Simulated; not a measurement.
# AlH5N with multiplicity 2: reaction (atom abstraction by a radical)

Wanted: the energy profile along the reaction (atom abstraction by a radical), from relaxed end points and a band of images. Meant to form: H2–N5; to break: Al1–H2. The start is a guess near the saddle point, from which both ends are pulled out.

All numbers below are computed with an electronic-structure code (UKS B3LYP/cc-pVDZ).

## Step 1: Starting point

Bond lengths: Al1–H2 1.810 Å, Al1–H3 1.560 Å, Al1–H4 1.560 Å, N5–H6 1.060 Å, N5–H7 1.060 Å. Angles: H2–Al1–H3 120.0°, H2–Al1–H4 120.0°, H3–Al1–H4 120.0°, H6–N5–H7 120.0°.

Structure file:

```xyz
7

Al    0.0000    0.0000    0.0000
H     0.0000    0.0000    1.8100
H     1.3510    0.0000   -0.7800
H    -1.3510    0.0000   -0.7800
N     0.0000    0.0000    3.1700
H    -0.4960   -0.7725    3.7000
H     0.4960    0.7725    3.7000
```

## Step 2: Pulling towards end A

Springs on the bonds that form and break draw the guess towards this end; the thresholds are loose.

input.yaml

```yaml
crystal:
  periodic: [false, false, false]
  atoms:
    - { symbol: Al, position_ang: [0.0, 0.0, 0.0] }
    - { symbol: H, position_ang: [0.0, 0.0, 1.81] }
    - { symbol: H, position_ang: [1.351, 0.0, -0.78] }
    - { symbol: H, position_ang: [-1.351, 0.0, -0.78] }
    - { symbol: "N", position_ang: [0.0, 0.0, 3.17] }
    - { symbol: H, position_ang: [-0.496, -0.7725, 3.7] }
    - { symbol: H, position_ang: [0.496, 0.7725, 3.7] }
magnetization:
  spin_polarized: true
  initial_magnetization: 1
basis:
  gaussian: { orbitals: cc-pVDZ }
hamiltonian:
  xc: b3lyp
relax:
  f_tol: 0.15
  max_steps: 25
  restrain:
    - { distance: [1, 4], at: 2.26, k: 30.0 }
    - { distance: [0, 1], at: 1.56, k: 30.0 }
output:
  orbitals: {}
```

Started as:

```console
> dft run input.yaml --threads 1 --pin off --max-ram 2048MiB --backend cpu --events-out ev --progress --plain --runs-dir out
```

What it wrote:

```text
Warning: RAYON_NUM_THREADS=1 ignored (pool sized by the plan → 1); use --threads N
The last accepted step is kept in <dir> (removed where the run ends without a failure and the disk answers)
Engine: dft, x86_64-unknown-linux-gnu
Functional definition: B3LYP
  parameter a0 = 0.2
  parameter ax = 0.72
  parameter ac = 0.81
  exchange = (1 - a0 - ax)*slater_x + ax*b88_x + a0*exact_x
  correlation = (1 - ac)*vwn_rpa_c + ac*lyp_c
630 factors; integrals over basis functions are off by at most 4.4e-4 eV
mean field evaluation 1: about -8158.9548 eV, gradient 3.8e1 eV
mean field evaluation 2: about -8098.8113 eV, gradient 8.4e1 eV
mean field evaluation 4: about -8165.1696 eV, gradient 4.6e0 eV
mean field evaluation 8: about -8165.3221 eV, gradient 1.3e-1 eV
mean field evaluation 16: about -8165.3223 eV, gradient 7.4e-5 eV
mean field -8165.32227492 eV, -300.0700589489 hartree, gradient 1.1e-5 eV, S^2 0.754480; 1 other end points of the search recorded, 0 dependent functions left out
the calculation of the forces begins
reference -8165.32253490 eV, -300.0700685031 hartree; 13, 12 occupied and 44, 45 virtual orbitals, 630 factors
relax step   1: F+E_penalty+E_count = -8165.32227492 eV  Δ(F+E_penalty+E_count) = +0.000e0 eV  max|allowed force component| = 3.207e0 eV/Å  E_restraint = 13.08750000 eV  max|allowed force component, restraints' pulls added| = 3.129e1 eV/Å  Δτ_max = 0.0000 Å  (45 SCF iters, accepted)
  distance H 1 - N 4 = 1.3600 Å
  distance Al 0 - H 1 = 1.8100 Å
these checks for a lower state are left out or cut short: starts, cluster_reference, orbital_swaps, neighbouring_geometries, increment
630 factors; integrals over basis functions are off by at most 3.6e-4 eV
mean field evaluation 32: about -8164.7882 eV, gradient 9.0e-5 eV
mean field -8164.81155400 eV, -300.0512903014 hartree, gradient 1.2e-7 eV, S^2 0.754105; 1 other end points of the search recorded, 0 dependent functions left out
the calculation of the forces begins
reference -8164.81181518 eV, -300.0512998996 hartree; 13, 12 occupied and 44, 45 virtual orbitals, 630 factors
WARN: the results are in doubt because the forces break the atoms' symmetry
relax step   2: F+E_penalty+E_count = -8164.81155400 eV  Δ(F+E_penalty+E_count) = +5.107e-1 eV  max|allowed force component| = 1.780e0 eV/Å  E_restraint = 4.82057683 eV  max|allowed force component, restraints' pulls added| = 1.780e1 eV/Å  Δτ_max = 0.1975 Å  (119 SCF iters, accepted)
  distance H 1 - N 4 = 1.6951 Å
  distance Al 0 - H 1 = 1.6075 Å
these checks for a lower state are left out or cut short: starts, cluster_reference, orbital_swaps, neighbouring_geometries, increment
630 factors; integrals over basis functions are off by at most 2.8e-4 eV
mean field -8164.78932246 eV, -300.0504733074 hartree, gradient 9.4e-6 eV, S^2 0.753022; 0 other end points of the search recorded, 0 dependent functions left out
the calculation of the forces begins
reference -8164.78958472 eV, -300.0504829454 hartree; 13, 12 occupied and 44, 45 virtual orbitals, 630 factors
relax step   3: F+E_penalty+E_count = -8164.78932246 eV  Δ(F+E_penalty+E_count) = +2.223e-2 eV  max|allowed force component| = 2.130e0 eV/Å  E_restraint = 2.21144099 eV  max|allowed force component, restraints' pulls added| = 1.021e1 eV/Å  Δτ_max = 0.0974 Å  (49 SCF iters, accepted)
  distance H 1 - N 4 = 1.8770 Å
  distance Al 0 - H 1 = 1.5333 Å
these checks for a lower state are left out or cut short: starts, cluster_reference, orbital_swaps, neighbouring_geometries, increment
630 factors; integrals over basis functions are off by at most 2.6e-4 eV
mean field evaluation 64: about -8164.9670 eV, gradient 1.9e-1 eV
mean field -8164.98121927 eV, -300.0575253851 hartree, gradient 1.6e-5 eV, S^2 0.752978; 0 other end points of the search recorded, 0 dependent functions left out
the calculation of the forces begins
reference -8164.98148515 eV, -300.0575351561 hartree; 13, 12 occupied and 44, 45 virtual orbitals, 630 factors
relax step   4: F+E_penalty+E_count = -8164.98121927 eV  Δ(F+E_penalty+E_count) = -1.919e-1 eV  max|allowed force component| = 2.340e0 eV/Å  E_restraint = 0.33101998 eV  max|allowed force component, restraints' pulls added| = 2.464e0 eV/Å  Δτ_max = 0.1455 Å  (46 SCF iters, accepted)
  distance H 1 - N 4 = 2.1242 Å
  distance Al 0 - H 1 = 1.4997 Å
these checks for a lower state are left out or cut short: starts, cluster_reference, orbital_swaps, neighbouring_geometries, increment
630 factors; integrals over basis functions are off by at most 3.0e-4 eV
mean field -8165.61614100 eV, -300.0808583282 hartree, gradient 1.5e-5 eV, S^2 0.753158; 0 other end points of the search recorded, 0 dependent functions left out
the calculation of the forces begins
reference -8165.61640781 eV, -300.0808681334 hartree; 13, 12 occupied and 44, 45 virtual orbitals, 630 factors
relax step   5: F+E_penalty+E_count = -8165.61614100 eV  Δ(F+E_penalty+E_count) = -6.349e-1 eV  max|allowed force component| = 1.457e0 eV/Å  E_restraint = 0.01407051 eV  max|allowed force component, restraints' pulls added| = 1.457e0 eV/Å  Δτ_max = 0.1946 Å  (35 SCF iters, accepted)
  distance H 1 - N 4 = 2.2425 Å
  distance Al 0 - H 1 = 1.5349 Å
these checks for a lower state are left out or cut short: starts, cluster_reference, orbital_swaps, neighbouring_geometries, increment
630 factors; integrals over basis functions are off by at most 4.9e-4 eV
mean field -8165.77049296 eV, -300.0865306582 hartree, gradient 2.4e-5 eV, S^2 0.753644; 0 other end points of the search recorded, 0 dependent functions left out
the calculation of the forces begins
reference -8165.77075060 eV, -300.0865401265 hartree; 13, 12 occupied and 44, 45 virtual orbitals, 630 factors
relax step   6: F+E_penalty+E_count = -8165.77049296 eV  Δ(F+E_penalty+E_count) = -1.544e-1 eV  max|allowed force component| = 2.440e0 eV/Å  E_restraint = 0.04389172 eV  max|allowed force component, restraints' pulls added| = 2.440e0 eV/Å  Δτ_max = 0.1945 Å  (34 SCF iters, accepted)
  distance H 1 - N 4 = 2.3135 Å
  distance Al 0 - H 1 = 1.5683 Å
these checks for a lower state are left out or cut short: starts, cluster_reference, orbital_swaps, neighbouring_geometries, increment
630 factors; integrals over basis functions are off by at most 3.4e-4 eV
mean field -8165.96534156 eV, -300.0936912124 hartree, gradient 2.9e-5 eV, S^2 0.753119; 0 other end points of the search recorded, 0 dependent functions left out
the calculation of the forces begins
reference -8165.96560393 eV, -300.0937008543 hartree; 13, 12 occupied and 44, 45 virtual orbitals, 630 factors
relax step   7: F+E_penalty+E_count = -8165.96534156 eV  Δ(F+E_penalty+E_count) = -1.948e-1 eV  max|allowed force component| = 6.520e-1 eV/Å  E_restraint = 0.00057147 eV  max|allowed force component, restraints' pulls added| = 5.793e-1 eV/Å  Δτ_max = 0.1560 Å  (31 SCF iters, accepted)
  distance H 1 - N 4 = 2.2571 Å
  distance Al 0 - H 1 = 1.5655 Å
these checks for a lower state are left out or cut short: starts, cluster_reference, orbital_swaps, neighbouring_geometries, increment
630 factors; integrals over basis functions are off by at most 4.1e-4 eV
mean field evaluation 96: about -8165.9873 eV, gradient 5.8e-2 eV
mean field -8165.99795556 eV, -300.0948897545 hartree, gradient 9.1e-6 eV, S^2 0.753108; 0 other end points of the search recorded, 0 dependent functions left out
the calculation of the forces begins
reference -8165.99821659 eV, -300.0948993471 hartree; 13, 12 occupied and 44, 45 virtual orbitals, 630 factors
relax step   8: F+E_penalty+E_count = -8165.99795556 eV  Δ(F+E_penalty+E_count) = -3.261e-2 eV  max|allowed force component| = 5.491e-1 eV/Å  E_restraint = 0.00113200 eV  max|allowed force component, restraints' pulls added| = 3.319e-1 eV/Å  Δτ_max = 0.0417 Å  (30 SCF iters, accepted)
  distance H 1 - N 4 = 2.2619 Å
  distance Al 0 - H 1 = 1.5685 Å
these checks for a lower state are left out or cut short: starts, cluster_reference, orbital_swaps, neighbouring_geometries, increment
630 factors; integrals over basis functions are off by at most 4.4e-4 eV
mean field -8166.01494614 eV, -300.0955141469 hartree, gradient 1.7e-5 eV, S^2 0.753085; 0 other end points of the search recorded, 0 dependent functions left out
the calculation of the forces begins
reference -8166.01520600 eV, -300.0955236967 hartree; 13, 12 occupied and 44, 45 virtual orbitals, 630 factors
relax step   9: F+E_penalty+E_count = -8166.01494614 eV  Δ(F+E_penalty+E_count) = -1.699e-2 eV  max|allowed force component| = 4.758e-1 eV/Å  E_restraint = 0.00132168 eV  max|allowed force component, restraints' pulls added| = 2.311e-1 eV/Å  Δτ_max = 0.0783 Å  (30 SCF iters, accepted)
  distance H 1 - N 4 = 2.2618 Å
  distance Al 0 - H 1 = 1.5692 Å
these checks for a lower state are left out or cut short: starts, cluster_reference, orbital_swaps, neighbouring_geometries, increment
630 factors; integrals over basis functions are off by at most 5.7e-4 eV
mean field -8166.01580599 eV, -300.0955457457 hartree, gradient 2.2e-5 eV, S^2 0.753161; 0 other end points of the search recorded, 0 dependent functions left out
the calculation of the forces begins
reference -8166.01606341 eV, -300.0955552057 hartree; 13, 12 occupied and 44, 45 virtual orbitals, 630 factors
relax step  10: F+E_penalty+E_count = -8166.01580599 eV  Δ(F+E_penalty+E_count) = -8.598e-4 eV  max|allowed force component| = 6.871e-1 eV/Å  E_restraint = 0.00355129 eV  max|allowed force component, restraints' pulls added| = 7.285e-1 eV/Å  Δτ_max = 0.1597 Å  (29 SCF iters, rejected (line search))
  distance H 1 - N 4 = 2.2679 Å
  distance Al 0 - H 1 = 1.5732 Å
these checks for a lower state are left out or cut short: starts, cluster_reference, orbital_swaps, neighbouring_geometries, increment
630 factors; integrals over basis functions are off by at most 5.3e-4 eV
mean field -8166.02481663 eV, -300.0958768806 hartree, gradient 2.2e-5 eV, S^2 0.753113; 0 other end points of the search recorded, 0 dependent functions left out
the calculation of the forces begins
reference -8166.02507573 eV, -300.0958864025 hartree; 13, 12 occupied and 44, 45 virtual orbitals, 630 factors
relax step  11: F+E_penalty+E_count = -8166.02481663 eV  Δ(F+E_penalty+E_count) = -9.870e-3 eV  max|allowed force component| = 3.358e-1 eV/Å  E_restraint = 0.00217464 eV  max|allowed force component, restraints' pulls added| = 2.857e-2 eV/Å  Δτ_max = 0.0798 Å  (29 SCF iters, accepted)
  distance H 1 - N 4 = 2.2632 Å
  distance Al 0 - H 1 = 1.5716 Å
630 factors; integrals over basis functions are off by at most 5.3e-4 eV
mean field evaluation 128: about -8165.5679 eV, gradient 6.6e0 eV
mean field -8166.02481663 eV, -300.0958768806 hartree, gradient 2.2e-5 eV, S^2 0.753113; 1 other end points of the search recorded, 0 dependent functions left out
the calculation of the forces begins
reference -8166.02507573 eV, -300.0958864025 hartree; 13, 12 occupied and 44, 45 virtual orbitals, 630 factors
Total energy: -8166.02507573 eV, -300.0958864025 hartree
Atom 0 at     0.005300    -0.022687    -0.093100 Å, force     0.000993     0.035894    -0.335840 eV/Å
Atom 1 at    -0.005655    -0.163301     1.472162 Å, force     0.026604    -0.062764     0.252683 eV/Å
Atom 2 at     1.392040     0.062705    -0.873863 Å, force    -0.009721     0.004436     0.011439 eV/Å
Atom 3 at    -1.361645     0.029136    -0.906084 Å, force     0.005934    -0.000731     0.017367 eV/Å
Atom 4 at    -0.368087     0.276041     3.662543 Å, force    -0.044020     0.037983     0.071005 eV/Å
Atom 5 at    -0.287038    -0.750593     3.803090 Å, force     0.015684     0.011649    -0.005580 eV/Å
Atom 6 at     0.625085     0.568699     3.755251 Å, force     0.004527    -0.026467    -0.011074 eV/Å
Dipole moment:     0.278464    -0.197240     0.046376 e Å
```

Run time: 31 s. Hardware: 1 thread of Intel Xeon Platinum 8375C at 2.90GHz (Ice Lake), shared host; peak memory 0.15 GiB.

Step by step:

| step | energy from step 1 (eV) | largest force component (eV/Å) |
| --- | --- | --- |
| 1 | 0.0000 | 3.2074 |
| 2 | 0.5107 | 1.7801 |
| 3 | 0.5330 | 2.1299 |
| 4 | 0.3411 | 2.3404 |
| 5 | -0.2939 | 1.4568 |
| 6 | -0.4482 | 2.4401 |
| 7 | -0.6431 | 0.6520 |
| 8 | -0.6757 | 0.5491 |
| 9 | -0.6927 | 0.4758 |
| 10x | -0.6935 | 0.6871 |
| 11 | -0.7025 | 0.3358 |

Step 1 is the start. 1 step was tried and not accepted (10; marked x where the table lists them). Energies and forces in the table leave out the springs, which the log lists apart; the run stops on the force with the springs' pull added.

After: Bond lengths: Al1–H2 1.572 Å, Al1–H3 1.594 Å, Al1–H4 1.591 Å, N5–H6 1.039 Å, N5–H7 1.040 Å. Angles: H2–Al1–H3 119.9°, H2–Al1–H4 120.4°, H3–Al1–H4 119.7°, H6–N5–H7 101.0°.

## Step 3: End point A

It starts where the restrained run ended.

input.yaml

```yaml
crystal:
  periodic: [false, false, false]
  atoms:
    - { symbol: Al, position_ang: [0.0053, -0.022687, -0.0931] }
    - { symbol: H, position_ang: [-0.005655, -0.163301, 1.472162] }
    - { symbol: H, position_ang: [1.39204, 0.062705, -0.873863] }
    - { symbol: H, position_ang: [-1.361645, 0.029136, -0.906084] }
    - { symbol: "N", position_ang: [-0.368087, 0.276041, 3.662543] }
    - { symbol: H, position_ang: [-0.287038, -0.750593, 3.80309] }
    - { symbol: H, position_ang: [0.625085, 0.568699, 3.755251] }
magnetization:
  spin_polarized: true
  initial_magnetization: 1
basis:
  gaussian: { orbitals: cc-pVDZ }
hamiltonian:
  xc: b3lyp
relax:
  f_tol: 0.03
  max_steps: 50
output:
  orbitals: {}
```

Started as:

```console
> dft run input.yaml --threads 1 --pin off --max-ram 2048MiB --backend cpu --events-out ev --progress --plain --runs-dir out
```

What it wrote (excerpt; [...] marks lines left out):

```text
Warning: RAYON_NUM_THREADS=1 ignored (pool sized by the plan → 1); use --threads N
[...]
[... 1 set-up line as earlier in the session ...]
[...]
624 factors; integrals over basis functions are off by at most 5.9e-4 eV
[...]
mean field -8166.02482009 eV, -300.0958770079 hartree, gradient 2.7e-5 eV, S^2 0.753113; 0 other end points of the search recorded, 0 dependent functions left out
[...]
reference -8166.02507972 eV, -300.0958865492 hartree; 13, 12 occupied and 44, 45 virtual orbitals, 624 factors
[...]
relax step  13: F+E_penalty+E_count = -8166.77323929 eV  Δ(F+E_penalty+E_count) = -1.662e-1 eV  max|allowed force component| = 8.646e-1 eV/Å  Δτ_max = 0.1167 Å  (29 SCF iters, accepted)
[...]
624 factors; integrals over basis functions are off by at most 5.0e-4 eV
mean field -8167.21176646 eV, -300.1394964823 hartree, gradient 8.1e-5 eV, S^2 0.755646; 0 other end points of the search recorded, 0 dependent functions left out
[...]
```

## Step 4: The log goes on: end point A relaxed

Output, continued (excerpt; [...] marks lines left out):

```text
reference -8167.21201555 eV, -300.1395056365 hartree; 13, 12 occupied and 44, 45 virtual orbitals, 624 factors
relax step  14: F+E_penalty+E_count = -8167.21176646 eV  Δ(F+E_penalty+E_count) = -4.385e-1 eV  max|allowed force component| = 1.093e0 eV/Å  Δτ_max = 0.1960 Å  (30 SCF iters, accepted)
[...]
Atom 3 at    -1.474572    -0.009058     0.025412 Å, force     0.002181     0.000700    -0.000924 eV/Å
Atom 4 at    -0.086434     0.323240     2.554441 Å, force    -0.000862     0.001254    -0.008904 eV/Å
Atom 5 at    -0.839688    -0.053775     3.137030 Å, force    -0.000128    -0.002073     0.005629 eV/Å
Atom 6 at     0.756269     0.409953     3.129993 Å, force     0.001558    -0.000136     0.001233 eV/Å
Dipole moment:     0.002888     0.006549     0.651951 e Å
```

Wall time 47 s (1 thread of Intel Xeon Platinum 8375C at 2.90GHz (Ice Lake), shared host); peak memory 0.15 GiB.

The steps of the relaxation:

```csv
step,energy from step 1 (eV),largest force component (eV/Å)
1,0.0000,0.3358
2x,0.0223,1.1993
3,-0.0070,0.2733
4,-0.0127,0.1382
5,-0.0186,0.0260
6,-0.0281,0.1861
7,-0.0412,0.3415
8,-0.0510,0.8915
9,-0.0649,0.8880
10,-0.1627,1.1392
11,-0.3396,0.7985
12,-0.5822,0.6879
13,-0.7484,0.8646
14,-1.1869,1.0934
15,-1.3192,1.1203
16x,-1.1677,4.1603
17,-1.4505,0.7194
18,-1.4715,0.3105
19,-1.4788,0.1384
20x,-1.4723,0.1302
21,-1.4803,0.0387
22,-1.4806,0.0089
```

Step 1 is the start. 3 steps were tried and not accepted (2, 16, 20; marked x where the table lists them).

After: Bond lengths: Al1–H2 1.711 Å, Al1–H3 1.593 Å, Al1–H4 1.593 Å, Al1–N5 1.914 Å, N5–H6 1.024 Å, N5–H7 1.024 Å. Angles: H2–Al1–H3 111.6°, H2–Al1–H4 111.6°, H2–Al1–N5 76.7°, H3–Al1–H4 124.0°, H3–Al1–N5 111.7°, H4–Al1–N5 111.5°, Al1–N5–H6 122.2°, Al1–N5–H7 122.5°, H6–N5–H7 108.5°.

Pairs that crossed the distance rule for bonds on the way: came closer Al1–N5.

## Step 5: A restrained relaxation towards end B

Springs on the bonds that form and break draw the guess towards this end; the thresholds are loose.

input.yaml

```yaml
crystal:
  periodic: [false, false, false]
  atoms:
    - { symbol: Al, position_ang: [0.0, 0.0, 0.0] }
    - { symbol: H, position_ang: [0.0, 0.0, 1.81] }
    - { symbol: H, position_ang: [1.351, 0.0, -0.78] }
    - { symbol: H, position_ang: [-1.351, 0.0, -0.78] }
    - { symbol: "N", position_ang: [0.0, 0.0, 3.17] }
    - { symbol: H, position_ang: [-0.496, -0.7725, 3.7] }
    - { symbol: H, position_ang: [0.496, 0.7725, 3.7] }
magnetization:
  spin_polarized: true
  initial_magnetization: 1
basis:
  gaussian: { orbitals: cc-pVDZ }
hamiltonian:
  xc: b3lyp
relax:
  f_tol: 0.15
  max_steps: 25
  restrain:
    - { distance: [1, 4], at: 1.06, k: 30.0 }
    - { distance: [0, 1], at: 2.76, k: 30.0 }
```

Started as:

```console
> dft run input.yaml --threads 1 --pin off --max-ram 2048MiB --backend cpu --events-out ev --progress --plain --runs-dir out
```

What it wrote (excerpt; [...] marks lines left out):

```text
Warning: RAYON_NUM_THREADS=1 ignored (pool sized by the plan → 1); use --threads N
[...]
[... 1 set-up line as earlier in the session ...]
[...]
630 factors; integrals over basis functions are off by at most 4.4e-4 eV
[...]
mean field -8165.32227492 eV, -300.0700589489 hartree, gradient 1.1e-5 eV, S^2 0.754480; 1 other end points of the search recorded, 0 dependent functions left out
[...]
reference -8165.32253490 eV, -300.0700685031 hartree; 13, 12 occupied and 44, 45 virtual orbitals, 630 factors
[...]
relax step  13: F+E_penalty+E_count = -8167.10957267 eV  Δ(F+E_penalty+E_count) = -1.950e-2 eV  max|allowed force component| = 9.265e-1 eV/Å  E_restraint = 0.00153657 eV  max|allowed force component, restraints' pulls added| = 7.280e-1 eV/Å  Δτ_max = 0.1465 Å  (28 SCF iters, accepted)
  distance H 1 - N 4 = 1.0570 Å
  distance Al 0 - H 1 = 2.7697 Å
[...]
```

(Continued in part 2 of 3.)
